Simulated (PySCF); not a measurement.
Gas-phase reaction: 3 C4H8 (1-butene) ⇌ 2 C4H10 (n-butane) + 2 C2H2 (acetylene)

Method: PySCF energies plus ideal-gas RRHO corrections (1 bar). The comparison is the NASA 1993 polynomial table, which mixes measured and estimated data. S°(298 K) at PBE0/def2-TZVP differs from the NASA 1993 table for C4H8 (1-butene) (-15 J/mol/K), C4H10 (n-butane) (-9 J/mol/K); whether the harmonic model or the table's entry is off was not settled. † marks an energy on the PBE0/def2-TZVP geometry and frequencies; other levels use their own. MP2 freezes the core. All species are closed-shell singlets. MP2 isn't extrapolated to the basis-set limit; its ΔH°(298 K) is 193.0 kJ in def2-SVP and 189.6 kJ in def2-TZVPP. The harmonic model lacks anharmonicity and excited electronic states, which grow with temperature; levels with a mode under 35 cm⁻¹ are left out. Internal rotation in C4H8 (1-butene), C4H10 (n-butane) is treated as a harmonic vibration of one conformer, which makes the entropy rough.

| level | ΔH°(298 K), kJ | minus table | ΔG°(1000 K), kJ |
|---|---|---|---|
| table | 206.4 | - | 97.9 |
| MP2/def2-SVP† | 193.0 | -13.4 | 64.0 |
| MP2/def2-TZVPP† | 189.6 | -16.8 | 60.7 |
| PBE/def2-SVP | 254.3 | 47.9 | 128.6 |
| PBE/def2-TZVP† | 232.0 | 25.6 | 103.0 |
| ωB97X-V/def2-TZVP† | 224.1 | 17.7 | 95.1 |
